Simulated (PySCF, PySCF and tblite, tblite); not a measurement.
# C4H11N: conformers and averaged spectra

Which conformers does C4H11N (`CCN(C)C`) populate, and what do their averaged NMR parameters look like?

Computed with tblite 0.8.0 (tight binding) and PySCF 2.14.0 (DFT, with response routines of our own); each step states its level. Atoms count from 0 throughout.

## Step 1: The molecule as given

16 atoms, charge 0, multiplicity 1; geometry from: MMFF94s geometry.

Bonds of the start (Å): C0–C1 1.53, C0–H5 1.08, C0–H6 1.10, C0–H7 1.10, C1–H8 1.11, C1–H9 1.09, C1–N2 1.45, C3–H10 1.10, C3–H11 1.09, C3–H12 1.12, C4–H13 1.10, C4–H14 1.09, C4–H15 1.10, N2–C3 1.47, N2–C4 1.47.

## Step 2: GFN2-xTB relaxation, conformer 1

What the job is given:

```
{"job": {"xc": "GFN2-xTB", "basis": "xTB", "kind": "relax"}, "charge": 0, "multiplicity": 1}
C      2.000700     0.269200     0.206200
C      0.754900    -0.601500     0.007300
N     -0.403400     0.139000    -0.459500
C     -1.478200    -0.780900    -0.854700
C     -0.917800     1.078500     0.550100
H      2.858300    -0.353600     0.427300
H      2.214500     0.846700    -0.704100
H      1.877000     0.977000     1.043100
H      0.541300    -1.139200     0.952900
H      1.021100    -1.369900    -0.721700
H     -1.138200    -1.462000    -1.643000
H     -2.342800    -0.247500    -1.247600
H     -1.822900    -1.396400     0.009100
H     -1.802500     1.600000     0.167800
H     -1.184900     0.586800     1.482200
H     -0.184600     1.862500     0.773300
```

Started as:

```console
$ OMP_NUM_THREADS=1 python ens_run.py task.json out
```

This one command runs the whole study; its stages follow in the order run.

What it wrote:

```text
step      E/eV     max force
  0    -464.93423    0.754
  1    -464.96084    0.284
  2    -464.96912    0.253
  3    -464.98117    0.263
  4    -464.98944    0.226
  5    -464.99408    0.116
  6    -464.99518    0.060
  7    -464.99555    0.043
  8    -464.99578    0.040
  9    -464.99602    0.039
 10    -464.99602    0.039
 11    -464.99614    0.036
 12    -464.99640    0.036
 13    -464.99651    0.039
 14    -464.99702    0.046
 15    -464.99748    0.047
 16    -464.99795    0.039
 17    -464.99819    0.040
 18    -464.99833    0.029
 19    -464.99845    0.026
 20    -464.99860    0.027
 21    -464.99875    0.043
 22    -464.99888    0.038
 23    -464.99897    0.023
 24    -464.99905    0.023
 25    -464.99914    0.035
 26    -464.99927    0.055
 27    -464.99945    0.056
 28    -464.99959    0.030
 29    -464.99966    0.016
 30    -464.99969    0.018
 31    -464.99973    0.027
 32    -464.99978    0.028
 33    -464.99984    0.019
 34    -464.99989    0.019
 35    -464.99993    0.019
 36    -464.99999    0.024
 37    -465.00005    0.022
 38    -465.00010    0.017
 39    -465.00014    0.013
 40    -465.00016    0.012
 41    -465.00018    0.011
 42    -465.00019    0.009
 43    -465.00021    0.007
 44    -465.00021    0.008
 45    -465.00022    0.009
 46    -465.00023    0.007
 47    -465.00024    0.008
 48    -465.00025    0.007
 49    -465.00026    0.008
 50    -465.00027    0.007
 51    -465.00027    0.005
 52    -465.00028    0.005
 53    -465.00028    0.005
 54    -465.00029    0.007
 55    -465.00029    0.006
 56    -465.00030    0.006
 57    -465.00030    0.005
 58    -465.00031    0.006
 59    -465.00031    0.008
 60    -465.00032    0.008
 61    -465.00033    0.007
 62    -465.00033    0.008
 63    -465.00034    0.007
 64    -465.00035    0.008
 65    -465.00036    0.009
 66    -465.00037    0.008
 67    -465.00037    0.005
 68    -465.00037    0.004
 69    -465.00038    0.004
```

The energy fell by 0.066 eV, and the atoms moved 0.06 Å (root mean square).

GFN2-xTB relaxation, conformer 2:

What the job is given:

```
{"job": {"xc": "GFN2-xTB", "basis": "xTB", "kind": "relax"}, "charge": 0, "multiplicity": 1}
C      1.620300    -0.576100    -0.320000
C      0.521500    -0.691900     0.737200
N     -0.712600     0.034200     0.509400
C     -1.435100    -0.422600    -0.687800
C     -0.529900     1.482600     0.471300
H      2.481200    -1.163700    -0.026700
H      1.274600    -0.948600    -1.292100
H      1.948700     0.466600    -0.440100
H      0.948700    -0.376600     1.710300
H      0.284000    -1.760400     0.886100
H     -2.429100     0.031300    -0.735100
H     -1.601900    -1.515600    -0.630400
H     -0.909100    -0.198100    -1.599300
H     -1.493500     1.995200     0.435900
H     -0.018400     1.843000     1.368100
H      0.043100     1.809600    -0.398200
```

What it wrote:

```text
step      E/eV     max force
  0    -464.94463    1.082
  1    -464.97628    0.280
  2    -464.98379    0.249
  3    -465.00658    0.313
  4    -465.01099    0.184
  5    -465.01335    0.126
  6    -465.01413    0.073
  7    -465.01467    0.064
  8    -465.01494    0.055
  9    -465.01519    0.053
 10    -465.01543    0.054
 11    -465.01572    0.047
 12    -465.01603    0.046
 13    -465.01628    0.039
 14    -465.01628    0.039
 15    -465.01638    0.031
 16    -465.01655    0.018
 17    -465.01659    0.019
 18    -465.01669    0.020
 19    -465.01675    0.018
 20    -465.01683    0.022
 21    -465.01691    0.028
 22    -465.01701    0.026
 23    -465.01712    0.025
 24    -465.01723    0.023
 25    -465.01733    0.024
 26    -465.01740    0.021
 27    -465.01745    0.014
 28    -465.01750    0.017
 29    -465.01754    0.014
 30    -465.01757    0.015
 31    -465.01759    0.015
 32    -465.01761    0.013
 33    -465.01765    0.017
 34    -465.01769    0.015
 35    -465.01772    0.012
 36    -465.01773    0.009
 37    -465.01775    0.011
 38    -465.01777    0.010
 39    -465.01778    0.010
 40    -465.01780    0.010
 41    -465.01782    0.009
 42    -465.01784    0.011
 43    -465.01786    0.011
 44    -465.01787    0.010
 45    -465.01788    0.008
 46    -465.01789    0.009
 47    -465.01790    0.009
 48    -465.01791    0.006
 49    -465.01792    0.004
```

Relaxing gained 0.073 eV and moved the atoms by 0.05 Å on average (rms).

## Step 3: DFT optimisation, start 1: PBE0-D3(BJ)/def2-SVP

What the job is given:

```
{"job": {"kind": "geom", "xc": "PBE0", "basis": "def2-SVP", "d3": "d3bj", "grid": 1, "maxiter": 40}, "charge": 0, "multiplicity": 1}
C      1.980726     0.281509     0.193527
C      0.751530    -0.609512     0.053817
N     -0.409613     0.121835    -0.427389
C     -1.459167    -0.780709    -0.851244
C     -0.910128     1.067327     0.548156
H      2.865380    -0.334588     0.334688
H      2.105763     0.875342    -0.707757
H      1.895712     0.950582     1.045418
H      0.543669    -1.110321     1.018078
H      0.968878    -1.386414    -0.684281
H     -1.078477    -1.435509    -1.634074
H     -2.284664    -0.198864    -1.259239
H     -1.844793    -1.405486    -0.028865
H     -1.771820     1.585182     0.129312
H     -1.217033     0.582445     1.489748
H     -0.143562     1.806127     0.768693
```

What it wrote:

```text
step      E/eV     max force
  0     -5806.27159   0.8026
  1     -5806.31228   0.2575
  2     -5806.31352   0.0653
  3     -5806.31490   0.0313
  4     -5806.31500   0.0144
```

It took 31 s on 1 thread of AMD EPYC 7B13, shared host; peak memory 0.49 GiB.

Gain 0.043 eV; displacement 0.04 Å root mean square.

## Step 4: DFT optimisation, start 2: PBE0-D3(BJ)/def2-SVP

What the job is given:

```
{"job": {"kind": "geom", "xc": "PBE0", "basis": "def2-SVP", "d3": "d3bj", "grid": 1, "maxiter": 40}, "charge": 0, "multiplicity": 1}
C      1.632696    -0.586169    -0.312146
C      0.521803    -0.690474     0.740377
N     -0.699133     0.045680     0.476461
C     -1.428245    -0.420276    -0.681826
C     -0.527651     1.481059     0.456092
H      2.486829    -1.180180     0.002533
H      1.291705    -0.960236    -1.274469
H      1.957561     0.444594    -0.431697
H      0.907535    -0.336850     1.701393
H      0.241819    -1.741416     0.860389
H     -2.421466     0.029714    -0.671416
H     -1.537805    -1.502139    -0.625848
H     -0.946885    -0.161675    -1.637530
H     -1.512241     1.949056     0.476439
H      0.020662     1.790414     1.344433
H      0.005218     1.847842    -0.434597
```

What it wrote:

```text
step      E/eV     max force
  0     -5806.24756   0.7816
  1     -5806.29002   0.1912
  2     -5806.29153   0.0280
  3     -5806.29168   0.0136
```

It took 25 s on 1 thread of AMD EPYC 7B13, shared host; peak memory 0.5 GiB.

Relaxing gained 0.044 eV and moved the atoms by 0.04 Å on average (rms).

## Step 5: Shieldings, conformer 1: WP04/pcSseg-1 in chloroform

What the job is given:

```
{"job": {"xc": "WP04", "basis": "pcSseg-1", "solvent": "chloroform", "kind": "nmr", "pop": true}, "charge": 0, "multiplicity": 1}
C      1.981632     0.280433     0.198228
C      0.757681    -0.601793     0.029278
N     -0.423390     0.110543    -0.410400
C     -1.464830    -0.784630    -0.840828
C     -0.908158     1.071550     0.545785
H      2.870371    -0.335787     0.402685
H      2.163035     0.860543    -0.719776
H      1.878236     0.988435     1.034525
H      0.566831    -1.161386     0.977506
H      0.978424    -1.367974    -0.732429
H     -1.091009    -1.450269    -1.634392
H     -2.310511    -0.212578    -1.253514
H     -1.863696    -1.428175    -0.021774
H     -1.771593     1.611586     0.127605
H     -1.233719     0.608875     1.507414
H     -0.136904     1.819572     0.778675
```

What it wrote:

```text
coarse grid: 12232 points
cycle   1  E = -219.1702906948  dE =  1.714e-01  |g| = 6.166e-01  |ddm| = 3.306e+00
cycle   2  E = -219.1013238623  dE =  6.897e-02  |g| = 8.062e-01  |ddm| = 1.355e+00
cycle   3  E = -219.2688517876  dE = -1.675e-01  |g| = 1.013e-01  |ddm| = 8.732e-01
cycle   4  E = -219.2706654098  dE = -1.814e-03  |g| = 3.511e-02  |ddm| = 8.589e-02
cycle   5  E = -219.2709113230  dE = -2.459e-04  |g| = 5.122e-03  |ddm| = 2.486e-02
cycle   6  E = -219.2709162017  dE = -4.879e-06  |g| = 1.570e-03  |ddm| = 4.608e-03
final grid: 114920 points
cycle   7  E = -219.3144010712  dE = -4.548e-05  |g| = 8.577e-03  |ddm| = 2.707e-02
cycle   8  E = -219.3143903118  dE =  1.076e-05  |g| = 1.071e-02  |ddm| = 1.525e-02
cycle   9  E = -219.3144201828  dE = -2.987e-05  |g| = 4.611e-04  |ddm| = 8.725e-03
cycle  10  E = -219.3144202138  dE = -3.096e-08  |g| = 2.746e-04  |ddm| = 5.110e-04
cycle  11  E = -219.3144202287  dE = -1.488e-08  |g| = 4.397e-05  |ddm| = 1.976e-04
cycle  12  E = -219.3144202290  dE = -3.143e-10  |g| = 1.964e-05  |ddm| = 4.524e-05
converged SCF energy = -219.3144202290

GIAO shielding tensors (ppm)
atom      isotropic    diamagn.    paramagn.     s11        s22        s33       span
  0 C      155.493     247.865     -92.372    140.497    154.442    171.541     31.044
  1 C      118.288     249.085    -130.796     94.009    105.270    155.587     61.578
  2 N      205.517     325.329    -119.811    172.404    204.538    239.611     67.207
  3 C      124.788     246.950    -122.162     99.930    103.334    171.099     71.169
  4 C      130.823     248.553    -117.730    101.630    120.834    170.006     68.375
  5 H       30.565      28.291       2.274     26.759     27.926     37.009     10.249
  6 H       30.622      30.438       0.184     27.093     28.614     36.159      9.066
  7 H       30.301      31.150      -0.849     26.130     29.841     34.932      8.802
  8 H       29.737      32.684      -2.947     25.827     29.389     33.994      8.167
  9 H       29.342      32.552      -3.211     24.511     29.444     34.070      9.560
 10 H       29.332      30.526      -1.194     25.472     27.053     35.471      9.998
 11 H       29.335      29.907      -0.571     25.541     26.789     35.676     10.135
 12 H       29.710      30.448      -0.738     26.720     27.049     35.360      8.641
 13 H       29.512      30.662      -1.150     25.703     27.200     35.633      9.930
 14 H       30.116      31.411      -1.296     27.152     27.306     35.889      8.737
 15 H       29.107      32.197      -3.090     24.414     28.368     34.540     10.126
```

It took 20 s on 1 thread of AMD EPYC 7B13, shared host; peak memory 0.79 GiB.

This run: HOMO -7.18 eV, LUMO 0.07 eV; dipole 0.69 D.

Orbitals, density, ELF and potential are computed afterwards from the orbital file.

Frontier orbitals at WP04/pcSseg-1, with the share of their density that lies nearest to each atom:

| orbital | energy (eV) | lies on |
| --- | --- | --- |
| HOMO | -7.18 | N2 64 %; H8, H12, H14 about 7 % each |
| LUMO | 0.07 | 5 H atoms about 9 % each; 4 H atoms about 7 % each |

ELF in a plane through or near 8 of the atoms.

Ten even steps from ' ' (0.00) to '@' (1.00):
```
                                                        
                                                        
                                                        
                      ::**++::      ..                  
                      ##@@@@##..::++**==                
              ::::    %%@@@@@@==**%%@@%%::              
          ..##@@@@**  ::@@@@%%::++@@@@##..              
          ::%%@@@@@@**  --**====--**++..                
          ..==@@@@@@##    --**%%**..                    
          ..--****++**==::++**##**....--++==::          
        **@@@@@@----@@##--%%%%**%%++==####++--          
      ..@@@@@@@@%%**%%==..****==**..==++++::..          
        %%@@@@@@**::--##%%##::  ==++====::              
        --%%@@%%..  ==@@@@@@++  **@@%%++..              
                  ..##@@@@@@==  ##@@@@**..              
                    ==@@@@%%..  --%%%%==                
                      ..--        ....                  
                                                        
                                                        
                                                        
```
The map spans 10.8 Å across and 9.1 Å up, centred on the molecule. Atoms in the plane (x, y in Å): C0 (-2.0, -0.1), C1 (-0.7, -0.7), C3 (1.7, -0.8), C4 (0.6, 1.4), H5 (-2.8, -0.7), H7 (-2.2, 0.9), H9 (-0.6, -1.7), H15 (-0.3, 2.0).

On the surface of density 0.002 e/bohr³ the electrostatic potential runs from -1.54 V near N2 to 0.55 V near H15.

## Step 6: Single-point energy, conformer 1: CAM-B3LYP/def2-TZVP in chloroform

The job, as its differences from that of step 5:

```diff
@@ -1,2 +1,2 @@
-{"job": {"xc": "WP04", "basis": "pcSseg-1", "solvent": "chloroform", "kind": "nmr", "pop": true}, "charge": 0, "multiplicity": 1}
+{"job": {"xc": "CAM-B3LYP", "basis": "def2-TZVP", "solvent": "chloroform", "kind": "sp"}, "charge": 0, "multiplicity": 1}
 C      1.981632     0.280433     0.198228
```

What it wrote:

```text
coarse grid: 12232 points
cycle   1  E = -213.7284324728  dE =  3.887e-01  |g| = 2.907e-01  |ddm| = 2.610e+00
cycle   2  E = -213.7378869833  dE = -9.455e-03  |g| = 2.347e-01  |ddm| = 4.705e-01
cycle   3  E = -213.7500875549  dE = -1.220e-02  |g| = 4.749e-02  |ddm| = 2.217e-01
cycle   4  E = -213.7504763431  dE = -3.888e-04  |g| = 2.022e-02  |ddm| = 4.931e-02
cycle   5  E = -213.7505564805  dE = -8.014e-05  |g| = 3.738e-03  |ddm| = 1.437e-02
cycle   6  E = -213.7505598281  dE = -3.348e-06  |g| = 6.132e-04  |ddm| = 4.698e-03
final grid: 114920 points
cycle   7  E = -213.7432691001  dE = -4.315e-05  |g| = 4.275e-03  |ddm| = 3.437e-02
cycle   8  E = -213.7432702022  dE = -1.102e-06  |g| = 3.667e-03  |ddm| = 6.617e-03
cycle   9  E = -213.7432734347  dE = -3.232e-06  |g| = 2.457e-04  |ddm| = 2.705e-03
cycle  10  E = -213.7432734420  dE = -7.281e-09  |g| = 2.036e-04  |ddm| = 4.785e-04
cycle  11  E = -213.7432734499  dE = -7.948e-09  |g| = 1.937e-05  |ddm| = 1.296e-04
cycle  12  E = -213.7432734500  dE = -1.053e-10  |g| = 7.020e-06  |ddm| = 4.274e-05
converged SCF energy = -213.7432734500
```

Run time: 18 s. Hardware: 1 thread of AMD EPYC 7B13, shared host; peak memory 0.97 GiB.

In short: HOMO -7.46 eV, LUMO 2.10 eV; dipole 0.61 D.

## Step 7: Shieldings, conformer 2: WP04/pcSseg-1 in chloroform

What the job is given:

```
{"job": {"xc": "WP04", "basis": "pcSseg-1", "solvent": "chloroform", "kind": "nmr", "pop": false}, "charge": 0, "multiplicity": 1}
C      1.646329    -0.594717    -0.312228
C      0.528175    -0.683973     0.726079
N     -0.684166     0.055644     0.448559
C     -1.439550    -0.423602    -0.676880
C     -0.536732     1.485496     0.467518
H      2.513043    -1.194301     0.005443
H      1.324224    -0.974568    -1.294220
H      1.994139     0.440817    -0.450710
H      0.912394    -0.340290     1.702314
H      0.248487    -1.742806     0.866277
H     -2.437973     0.043189    -0.684513
H     -1.582438    -1.513131    -0.598413
H     -0.974955    -0.215649    -1.667555
H     -1.529342     1.964671     0.465199
H     -0.018364     1.798730     1.387956
H      0.029130     1.903432    -0.396237
```

What it wrote:

```text
coarse grid: 12232 points
cycle   1  E = -219.1681347848  dE =  1.633e-01  |g| = 6.202e-01  |ddm| = 3.301e+00
cycle   2  E = -219.1025150270  dE =  6.562e-02  |g| = 8.014e-01  |ddm| = 1.359e+00
cycle   3  E = -219.2677869896  dE = -1.653e-01  |g| = 9.324e-02  |ddm| = 8.673e-01
cycle   4  E = -219.2692719892  dE = -1.485e-03  |g| = 3.601e-02  |ddm| = 8.555e-02
cycle   5  E = -219.2695274905  dE = -2.555e-04  |g| = 6.622e-03  |ddm| = 2.782e-02
cycle   6  E = -219.2695362340  dE = -8.744e-06  |g| = 1.248e-03  |ddm| = 5.993e-03
final grid: 114920 points
cycle   7  E = -219.3134661131  dE = -5.597e-05  |g| = 8.949e-03  |ddm| = 2.934e-02
cycle   8  E = -219.3134541756  dE =  1.194e-05  |g| = 1.123e-02  |ddm| = 1.596e-02
cycle   9  E = -219.3134869062  dE = -3.273e-05  |g| = 3.975e-04  |ddm| = 9.067e-03
cycle  10  E = -219.3134869291  dE = -2.281e-08  |g| = 2.403e-04  |ddm| = 4.606e-04
cycle  11  E = -219.3134869402  dE = -1.116e-08  |g| = 5.880e-05  |ddm| = 1.874e-04
cycle  12  E = -219.3134869408  dE = -6.201e-10  |g| = 1.696e-05  |ddm| = 5.909e-05
converged SCF energy = -219.3134869408

GIAO shielding tensors (ppm)
atom      isotropic    diamagn.    paramagn.     s11        s22        s33       span
  0 C      164.568     250.208     -85.639    159.252    162.710    171.744     12.492
  1 C      118.568     247.074    -128.506     97.410    103.575    154.718     57.308
  2 N      217.440     325.509    -108.068    171.091    240.553    240.677     69.587
  3 C      130.284     247.665    -117.381    107.015    113.218    170.618     63.602
  4 C      130.250     247.662    -117.412    106.913    113.211    170.625     63.712
  5 H       31.153      29.009       2.144     27.585     28.235     37.638     10.053
  6 H       30.502      31.838      -1.336     26.016     30.150     35.340      9.325
  7 H       30.500      31.840      -1.340     26.013     30.144     35.344      9.331
  8 H       29.002      31.515      -2.513     24.121     28.774     34.111      9.990
  9 H       28.998      31.507      -2.509     24.107     28.773     34.114     10.006
 10 H       29.392      29.978      -0.586     25.569     27.055     35.552      9.983
 11 H       29.445      30.831      -1.386     25.946     26.838     35.551      9.605
 12 H       29.318      31.894      -2.576     25.282     28.034     34.638      9.356
 13 H       29.391      29.976      -0.586     25.570     27.052     35.549      9.979
 14 H       29.439      30.819      -1.380     25.935     26.836     35.547      9.612
 15 H       29.311      31.886      -2.574     25.273     28.026     34.634      9.361
```

Wall time 14 s (1 thread of AMD EPYC 7B13, shared host); peak memory 0.76 GiB.

In short: HOMO -6.98 eV, LUMO -0.01 eV; dipole 0.73 D.

## Step 8: Single-point energy, conformer 2: CAM-B3LYP/def2-TZVP in chloroform

The job, as its differences from that of step 7:

```diff
@@ -1,2 +1,2 @@
-{"job": {"xc": "WP04", "basis": "pcSseg-1", "solvent": "chloroform", "kind": "nmr", "pop": false}, "charge": 0, "multiplicity": 1}
+{"job": {"xc": "CAM-B3LYP", "basis": "def2-TZVP", "solvent": "chloroform", "kind": "sp"}, "charge": 0, "multiplicity": 1}
 C      1.646329    -0.594717    -0.312228
```

What it wrote:

```text
coarse grid: 12232 points
cycle   1  E = -213.7255339209  dE =  3.773e-01  |g| = 2.941e-01  |ddm| = 2.606e+00
cycle   2  E = -213.7353389373  dE = -9.805e-03  |g| = 2.351e-01  |ddm| = 4.707e-01
cycle   3  E = -213.7475677196  dE = -1.223e-02  |g| = 4.721e-02  |ddm| = 2.192e-01
cycle   4  E = -213.7479608151  dE = -3.931e-04  |g| = 1.878e-02  |ddm| = 4.600e-02
cycle   5  E = -213.7480289902  dE = -6.818e-05  |g| = 4.518e-03  |ddm| = 1.365e-02
cycle   6  E = -213.7480335657  dE = -4.576e-06  |g| = 5.937e-04  |ddm| = 4.634e-03
final grid: 114920 points
cycle   7  E = -213.7413193195  dE = -4.992e-05  |g| = 4.557e-03  |ddm| = 4.558e-02
cycle   8  E = -213.7413205336  dE = -1.214e-06  |g| = 3.974e-03  |ddm| = 7.786e-03
cycle   9  E = -213.7413243268  dE = -3.793e-06  |g| = 2.659e-04  |ddm| = 2.954e-03
cycle  10  E = -213.7413243375  dE = -1.077e-08  |g| = 1.984e-04  |ddm| = 5.319e-04
cycle  11  E = -213.7413243450  dE = -7.445e-09  |g| = 3.076e-05  |ddm| = 1.366e-04
cycle  12  E = -213.7413243452  dE = -2.127e-10  |g| = 5.969e-06  |ddm| = 4.719e-05
converged SCF energy = -213.7413243452
```

Run time: 19 s. Hardware: 1 thread of AMD EPYC 7B13, shared host; peak memory 0.97 GiB.

In short: HOMO -7.23 eV, LUMO 2.02 eV; dipole 0.67 D.

[end of part 1 of 3]
